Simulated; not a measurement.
# C₂H₇Al: geometry optimisation

The task: find the minimum of C₂H₇Al nearest to the start.

Program: an electronic-structure code. Level of theory: RKS PBE-D4/def2-TZVP. These are calculated values, not measurements.

### Step 1. Starting geometry

SMILES `C[CH2][AlH2]`, 10 atoms, charge 0, spin multiplicity 1.

Atoms are counted from 1 here; the program's logs count them from 0.

Bond lengths: C1–C2 1.545 Å, C1–H4 1.111 Å, C1–H5 1.111 Å, C1–H6 1.111 Å, C2–Al3 1.979 Å, C2–H7 1.113 Å, C2–H8 1.113 Å, Al3–H9 1.607 Å, Al3–H10 1.607 Å. Angles: C2–C1–H4 112.1°, C2–C1–H5 112.2°, C2–C1–H6 112.2°, H4–C1–H5 106.5°, H4–C1–H6 106.5°, H5–C1–H6 106.9°, C1–C2–Al3 112.6°, C1–C2–H7 109.6°, C1–C2–H8 109.6°, Al3–C2–H7 109.5°, Al3–C2–H8 109.5°, H7–C2–H8 105.9°, C2–Al3–H9 120.7°, C2–Al3–H10 120.6°, H9–Al3–H10 118.7°.

Geometry (Å):

```
C    -1.04558    0.35924   -0.67027
C    -0.08314   -0.69879   -0.08639
Al    1.41590    0.11188    0.92016
H    -1.88266   -0.10371   -1.23503
H    -0.53331    1.05018   -1.37374
H    -1.50769    0.98823    0.12067
H     0.32108   -1.32925   -0.90936
H    -0.64724   -1.38958    0.57883
H     1.27795    0.41720    2.49178
H     2.76769    0.54340    0.16616
```

### Step 2. Relaxation

Contents of input.yaml:

```yaml
crystal:
  periodic: [false, false, false]
  atoms:
    - { symbol: C, position_ang: [-1.045584, 0.359236, -0.670271] }
    - { symbol: C, position_ang: [-0.083136, -0.698786, -0.086393] }
    - { symbol: Al, position_ang: [1.415901, 0.111882, 0.920156] }
    - { symbol: H, position_ang: [-1.882656, -0.103706, -1.235027] }
    - { symbol: H, position_ang: [-0.533312, 1.050177, -1.373743] }
    - { symbol: H, position_ang: [-1.507691, 0.988232, 0.120666] }
    - { symbol: H, position_ang: [0.321076, -1.329253, -0.909359] }
    - { symbol: H, position_ang: [-0.647235, -1.389584, 0.578835] }
    - { symbol: H, position_ang: [1.27795, 0.417204, 2.491778] }
    - { symbol: H, position_ang: [2.767688, 0.543397, 0.166158] }
basis:
  gaussian: { orbitals: def2-TZVP }
hamiltonian:
  xc: pbe
  dispersion: d4
output:
  forces: true
relax:
  f_tol: 0.003
  max_steps: 120
```

Started as:

```console
$ dft run input.yaml --threads 1 --pin off --max-ram 2560MiB --backend cpu --events-out ev --progress --plain --runs-dir out
```

Standard output:

```text
Warning: RAYON_NUM_THREADS=1 ignored (pool sized by the plan → 1); use --threads N
The last accepted step is kept in <dir> (removed where the run ends without a failure and the disk answers)
Engine: dft, x86_64-unknown-linux-gnu
Functional definition: PBE
  parameter kappa = 0.804
  parameter beta = 0.06672455060314922
  exchange = pbe_x(kappa = kappa, mu = beta*pi^2/3)
  correlation = pbe_c(beta = beta)
927 factors; their error is unknown
mean field evaluation 1: about -8765.5154 eV, gradient 7.3e1 eV
mean field evaluation 2: about -8706.3707 eV, gradient 1.4e2 eV
mean field evaluation 4: about -8778.3813 eV, gradient 4.6e0 eV
mean field evaluation 8: about -8778.4649 eV, gradient 1.2e-1 eV
mean field evaluation 16: about -8778.4398 eV, gradient 3.3e-4 eV
mean field -8778.43980001 eV, -322.6017124103 hartree, gradient 2.6e-5 eV, S^2 0.000000; 0 other end points of the search recorded, 0 dependent functions left out
the calculation of the forces begins
reference -8778.43984866 eV, -322.6017141978 hartree; 16, 16 occupied and 125, 125 virtual orbitals, 927 factors
relax step   1: F+E_penalty+E_count = -8778.58553312 eV  Δ(F+E_penalty+E_count) = +0.000e0 eV  max|allowed force component| = 2.946e-1 eV/Å  Δτ_max = 0.0000 Å  (28 SCF iters, accepted)
these checks for a lower state are left out or cut short: starts, cluster_reference, orbital_swaps, neighbouring_geometries, increment
927 factors; their error is unknown
mean field -8778.44669283 eV, -322.6019657165 hartree, gradient 1.0e-5 eV, S^2 0.000000; 0 other end points of the search recorded, 0 dependent functions left out
the calculation of the forces begins
reference -8778.44674133 eV, -322.6019674991 hartree; 16, 16 occupied and 125, 125 virtual orbitals, 927 factors
relax step   2: F+E_penalty+E_count = -8778.59273309 eV  Δ(F+E_penalty+E_count) = -7.200e-3 eV  max|allowed force component| = 1.295e-1 eV/Å  Δτ_max = 0.0112 Å  (31 SCF iters, accepted)
these checks for a lower state are left out or cut short: starts, cluster_reference, orbital_swaps, neighbouring_geometries, increment
927 factors; their error is unknown
mean field evaluation 32: about -8778.4475 eV, gradient 1.0e-5 eV
mean field -8778.44745638 eV, -322.6019937765 hartree, gradient 1.0e-5 eV, S^2 0.000000; 0 other end points of the search recorded, 0 dependent functions left out
the calculation of the forces begins
reference -8778.44750480 eV, -322.6019955561 hartree; 16, 16 occupied and 125, 125 virtual orbitals, 927 factors
relax step   3: F+E_penalty+E_count = -8778.59365155 eV  Δ(F+E_penalty+E_count) = -9.185e-4 eV  max|allowed force component| = 2.640e-2 eV/Å  Δτ_max = 0.0086 Å  (31 SCF iters, accepted)
[... from here on, the SCF cycles and remarks between the steps are left out ...]
relax step   4: F+E_penalty+E_count = -8778.59377701 eV  Δ(F+E_penalty+E_count) = -1.255e-4 eV  max|allowed force component| = 1.043e-2 eV/Å  Δτ_max = 0.0113 Å  (30 SCF iters, accepted)
relax step   5: F+E_penalty+E_count = -8778.59376947 eV  Δ(F+E_penalty+E_count) = +7.536e-6 eV  max|allowed force component| = 1.645e-2 eV/Å  Δτ_max = 0.0129 Å  (30 SCF iters, rejected (line search))
relax step   6: F+E_penalty+E_count = -8778.59380254 eV  Δ(F+E_penalty+E_count) = -2.553e-5 eV  max|allowed force component| = 2.539e-3 eV/Å  Δτ_max = 0.0065 Å  (31 SCF iters, accepted)
relax step   7: F+E_penalty+E_count = -8778.59381272 eV  Δ(F+E_penalty+E_count) = -1.018e-5 eV  max|allowed force component| = 3.093e-3 eV/Å  Δτ_max = 0.0081 Å  (31 SCF iters, accepted)
relax step   8: F+E_penalty+E_count = -8778.59381549 eV  Δ(F+E_penalty+E_count) = -2.775e-6 eV  max|allowed force component| = 2.746e-3 eV/Å  Δτ_max = 0.0034 Å  (31 SCF iters, accepted)
relax step   9: F+E_penalty+E_count = -8778.59383524 eV  Δ(F+E_penalty+E_count) = -1.974e-5 eV  max|allowed force component| = 7.245e-3 eV/Å  Δτ_max = 0.0229 Å  (30 SCF iters, accepted)
relax step  10: F+E_penalty+E_count = -8778.59225637 eV  Δ(F+E_penalty+E_count) = +1.579e-3 eV  max|allowed force component| = 1.217e-1 eV/Å  Δτ_max = 0.1936 Å  (28 SCF iters, rejected (line search))
relax step  11: F+E_penalty+E_count = -8778.59370720 eV  Δ(F+E_penalty+E_count) = +1.280e-4 eV  max|allowed force component| = 2.493e-2 eV/Å  Δτ_max = 0.0065 Å  (31 SCF iters, rejected (line search))
relax step  12: F+E_penalty+E_count = -8778.59384688 eV  Δ(F+E_penalty+E_count) = -1.164e-5 eV  max|allowed force component| = 4.820e-3 eV/Å  Δτ_max = 0.0032 Å  (31 SCF iters, accepted)
relax step  13: F+E_penalty+E_count = -8778.59394842 eV  Δ(F+E_penalty+E_count) = -1.015e-4 eV  max|allowed force component| = 9.311e-3 eV/Å  Δτ_max = 0.0351 Å  (30 SCF iters, accepted)
relax step  14: F+E_penalty+E_count = -8778.59411684 eV  Δ(F+E_penalty+E_count) = -1.684e-4 eV  max|allowed force component| = 2.259e-2 eV/Å  Δτ_max = 0.0489 Å  (29 SCF iters, accepted)
relax step  15: F+E_penalty+E_count = -8778.59101290 eV  Δ(F+E_penalty+E_count) = +3.104e-3 eV  max|allowed force component| = 2.320e-1 eV/Å  Δτ_max = 0.1950 Å  (28 SCF iters, rejected (line search))
relax step  16: F+E_penalty+E_count = -8778.53859859 eV  Δ(F+E_penalty+E_count) = +5.552e-2 eV  max|allowed force component| = 4.777e-1 eV/Å  Δτ_max = 0.0975 Å  (29 SCF iters, rejected (line search))
relax step  17: F+E_penalty+E_count = -8778.59442543 eV  Δ(F+E_penalty+E_count) = -3.086e-4 eV  max|allowed force component| = 3.374e-3 eV/Å  Δτ_max = 0.0314 Å  (30 SCF iters, accepted)
relax step  18: F+E_penalty+E_count = -8778.59532168 eV  Δ(F+E_penalty+E_count) = -8.962e-4 eV  max|allowed force component| = 2.546e-2 eV/Å  Δτ_max = 0.0977 Å  (29 SCF iters, accepted)
relax step  19: F+E_penalty+E_count = -8778.59621021 eV  Δ(F+E_penalty+E_count) = -8.885e-4 eV  max|allowed force component| = 1.247e-1 eV/Å  Δτ_max = 0.1470 Å  (28 SCF iters, accepted)
relax step  20: F+E_penalty+E_count = -8778.59722907 eV  Δ(F+E_penalty+E_count) = -1.019e-3 eV  max|allowed force component| = 8.985e-2 eV/Å  Δτ_max = 0.0285 Å  (30 SCF iters, accepted)
relax step  21: F+E_penalty+E_count = -8778.60046314 eV  Δ(F+E_penalty+E_count) = -3.234e-3 eV  max|allowed force component| = 9.876e-2 eV/Å  Δτ_max = 0.1570 Å  (28 SCF iters, accepted)
relax step  22: F+E_penalty+E_count = -8778.60266962 eV  Δ(F+E_penalty+E_count) = -2.206e-3 eV  max|allowed force component| = 2.276e-1 eV/Å  Δτ_max = 0.1953 Å  (28 SCF iters, accepted)
relax step  23: F+E_penalty+E_count = -8778.60569035 eV  Δ(F+E_penalty+E_count) = -3.021e-3 eV  max|allowed force component| = 1.407e-1 eV/Å  Δτ_max = 0.0359 Å  (30 SCF iters, accepted)
relax step  24: F+E_penalty+E_count = -8778.61056557 eV  Δ(F+E_penalty+E_count) = -4.875e-3 eV  max|allowed force component| = 1.018e-1 eV/Å  Δτ_max = 0.2000 Å  (28 SCF iters, accepted)
relax step  25: F+E_penalty+E_count = -8778.61387443 eV  Δ(F+E_penalty+E_count) = -3.309e-3 eV  max|allowed force component| = 1.740e-1 eV/Å  Δτ_max = 0.1850 Å  (28 SCF iters, accepted)
relax step  26: F+E_penalty+E_count = -8778.61710730 eV  Δ(F+E_penalty+E_count) = -3.233e-3 eV  max|allowed force component| = 8.925e-2 eV/Å  Δτ_max = 0.0222 Å  (30 SCF iters, accepted)
relax step  27: F+E_penalty+E_count = -8778.61832545 eV  Δ(F+E_penalty+E_count) = -1.218e-3 eV  max|allowed force component| = 1.048e-1 eV/Å  Δτ_max = 0.0690 Å  (29 SCF iters, accepted)
relax step  28: F+E_penalty+E_count = -8778.62068505 eV  Δ(F+E_penalty+E_count) = -2.360e-3 eV  max|allowed force component| = 8.342e-2 eV/Å  Δτ_max = 0.0832 Å  (29 SCF iters, accepted)
relax step  29: F+E_penalty+E_count = -8778.62081026 eV  Δ(F+E_penalty+E_count) = -1.252e-4 eV  max|allowed force component| = 1.336e-1 eV/Å  Δτ_max = 0.1050 Å  (29 SCF iters, accepted)
relax step  30: F+E_penalty+E_count = -8778.62246650 eV  Δ(F+E_penalty+E_count) = -1.656e-3 eV  max|allowed force component| = 8.472e-2 eV/Å  Δτ_max = 0.0695 Å  (29 SCF iters, accepted)
relax step  31: F+E_penalty+E_count = -8778.62337755 eV  Δ(F+E_penalty+E_count) = -9.110e-4 eV  max|allowed force component| = 4.610e-2 eV/Å  Δτ_max = 0.0112 Å  (31 SCF iters, accepted)
relax step  32: F+E_penalty+E_count = -8778.62407970 eV  Δ(F+E_penalty+E_count) = -7.022e-4 eV  max|allowed force component| = 8.520e-3 eV/Å  Δτ_max = 0.0418 Å  (29 SCF iters, accepted)
relax step  33: F+E_penalty+E_count = -8778.62452643 eV  Δ(F+E_penalty+E_count) = -4.467e-4 eV  max|allowed force component| = 2.606e-2 eV/Å  Δτ_max = 0.0618 Å  (29 SCF iters, accepted)
relax step  34: F+E_penalty+E_count = -8778.62474004 eV  Δ(F+E_penalty+E_count) = -2.136e-4 eV  max|allowed force component| = 4.426e-2 eV/Å  Δτ_max = 0.0994 Å  (28 SCF iters, accepted)
relax step  35: F+E_penalty+E_count = -8778.62495813 eV  Δ(F+E_penalty+E_count) = -2.181e-4 eV  max|allowed force component| = 1.862e-2 eV/Å  Δτ_max = 0.0108 Å  (30 SCF iters, accepted)
relax step  36: F+E_penalty+E_count = -8778.62502558 eV  Δ(F+E_penalty+E_count) = -6.745e-5 eV  max|allowed force component| = 2.145e-2 eV/Å  Δτ_max = 0.0274 Å  (30 SCF iters, accepted)
relax step  37: F+E_penalty+E_count = -8778.62508277 eV  Δ(F+E_penalty+E_count) = -5.719e-5 eV  max|allowed force component| = 1.696e-2 eV/Å  Δτ_max = 0.0393 Å  (29 SCF iters, accepted)
relax step  38: F+E_penalty+E_count = -8778.62512943 eV  Δ(F+E_penalty+E_count) = -4.666e-5 eV  max|allowed force component| = 4.870e-3 eV/Å  Δτ_max = 0.0095 Å  (31 SCF iters, accepted)
relax step  39: F+E_penalty+E_count = -8778.62513490 eV  Δ(F+E_penalty+E_count) = -5.463e-6 eV  max|allowed force component| = 2.323e-3 eV/Å  Δτ_max = 0.0062 Å  (31 SCF iters, accepted)
these checks for a lower state are left out or cut short: starts, cluster_reference, orbital_swaps, neighbouring_geometries, increment
927 factors; their error is unknown
mean field evaluation 288: about -8778.4790 eV, gradient 3.9e-1 eV
mean field -8778.47926145 eV, -322.6031625913 hartree, gradient 1.1e-5 eV, S^2 0.000000; 0 other end points of the search recorded, 0 dependent functions left out
the calculation of the forces begins
reference -8778.47930946 eV, -322.6031643558 hartree; 16, 16 occupied and 125, 125 virtual orbitals, 927 factors
relax step  40: F+E_penalty+E_count = -8778.62513602 eV  Δ(F+E_penalty+E_count) = -1.122e-6 eV  max|allowed force component| = 1.987e-3 eV/Å  Δτ_max = 0.0031 Å  (31 SCF iters, accepted)
927 factors; their error is unknown
mean field -8778.47926145 eV, -322.6031625913 hartree, gradient 1.1e-5 eV, S^2 0.000000; 1 other end points of the search recorded, 0 dependent functions left out
the calculation of the forces begins
reference -8778.47930946 eV, -322.6031643558 hartree; 16, 16 occupied and 125, 125 virtual orbitals, 927 factors
Total energy: -8778.62518403 eV, -322.6085251473 hartree
Atom 0 at    -0.943509     0.315416    -0.888671 Å, force    -0.000254     0.001555    -0.000695 eV/Å
Atom 1 at    -0.218604    -0.596087     0.113472 Å, force    -0.000601    -0.000491    -0.001987 eV/Å
Atom 2 at     1.384573     0.138072     0.990981 Å, force     0.001126     0.000990    -0.000011 eV/Å
Atom 3 at    -1.827285    -0.170867    -1.331825 Å, force     0.000773     0.000129     0.000148 eV/Å
Atom 4 at    -0.284679     0.611007    -1.719136 Å, force    -0.000925    -0.000219     0.001166 eV/Å
Atom 5 at    -1.288611     1.246899    -0.414977 Å, force     0.000484    -0.001814    -0.000452 eV/Å
Atom 6 at     0.081625    -1.543850    -0.372261 Å, force    -0.000283     0.000179     0.000369 eV/Å
Atom 7 at    -0.910257    -0.918616     0.914536 Å, force    -0.000284     0.000484     0.000726 eV/Å
Atom 8 at     2.190278    -0.751923     2.051178 Å, force     0.000282     0.000348     0.000091 eV/Å
Atom 9 at     1.899470     1.618748     0.659505 Å, force    -0.000319    -0.001160     0.000645 eV/Å
Dipole moment:    -0.136248    -0.071062    -0.070255 e Å
```

Run time: 2.8 min. Hardware: 1 thread of Intel Xeon Platinum 8375C at 2.90GHz (Ice Lake), shared host; peak memory 0.24 GiB.

The steps of the relaxation: (not every step is listed) (the energy doesn't fall at every step)

| step | energy from step 1 (eV) | largest force component (eV/Å) |
| --- | --- | --- |
| 1 | 0.0000 | 0.2946 |
| 2 | -0.0072 | 0.1295 |
| 3 | -0.0081 | 0.0264 |
| 4 | -0.0082 | 0.0104 |
| 5 | -0.0082 | 0.0164 |
| 6 | -0.0083 | 0.0025 |
| 7 | -0.0083 | 0.0031 |
| 8 | -0.0083 | 0.0027 |
| 9 | -0.0083 | 0.0072 |
| 11 | -0.0082 | 0.0249 |
| 13 | -0.0084 | 0.0093 |
| 15 | -0.0055 | 0.2320 |
| 17 | -0.0089 | 0.0034 |
| 19 | -0.0107 | 0.1247 |
| 21 | -0.0149 | 0.0988 |
| 23 | -0.0202 | 0.1407 |
| 25 | -0.0283 | 0.1740 |
| 27 | -0.0328 | 0.1048 |
| 29 | -0.0353 | 0.1336 |
| 31 | -0.0378 | 0.0461 |
| 33 | -0.0390 | 0.0261 |
| 35 | -0.0394 | 0.0186 |
| 36 | -0.0395 | 0.0215 |
| 37 | -0.0396 | 0.0170 |
| 38 | -0.0396 | 0.0049 |
| 39 | -0.0396 | 0.0023 |
| 40 | -0.0396 | 0.0020 |

Bonds that changed most:

| bond | before (Å) | after (Å) | change (Å) |
| --- | --- | --- | --- |
| C1–H6 | 1.111 | 1.101 | -0.011 |
| C1–H5 | 1.111 | 1.101 | -0.011 |
| C2–Al3 | 1.979 | 1.970 | -0.010 |
| C1–H4 | 1.111 | 1.102 | -0.009 |
| C1–C2 | 1.545 | 1.536 | -0.008 |
| C2–H8 | 1.113 | 1.106 | -0.006 |
| C2–H7 | 1.113 | 1.106 | -0.006 |
| Al3–H9 | 1.607 | 1.602 | -0.005 |

### Step 3. Outcome

| quantity | value |
| --- | --- |
| energy gained | 0.0396 eV |
| root mean square move | 0.789 Å |
| dipole moment | 0.81 D |

In words: Bond lengths: C1–C2 1.536 Å, C1–H4 1.102 Å, C1–H5 1.101 Å, C1–H6 1.101 Å, C2–Al3 1.970 Å, C2–H7 1.106 Å, C2–H8 1.106 Å, Al3–H9 1.602 Å, Al3–H10 1.602 Å. Angles: C2–C1–H4 112.3°, C2–C1–H5 111.7°, C2–C1–H6 111.7°, H4–C1–H5 107.2°, H4–C1–H6 107.2°, H5–C1–H6 106.6°, C1–C2–Al3 117.0°, C1–C2–H7 110.5°, C1–C2–H8 110.5°, Al3–C2–H7 107.1°, Al3–C2–H8 107.2°, H7–C2–H8 103.8°, C2–Al3–H9 119.8°, C2–Al3–H10 120.9°, H9–Al3–H10 119.3°. No frequencies were computed here.
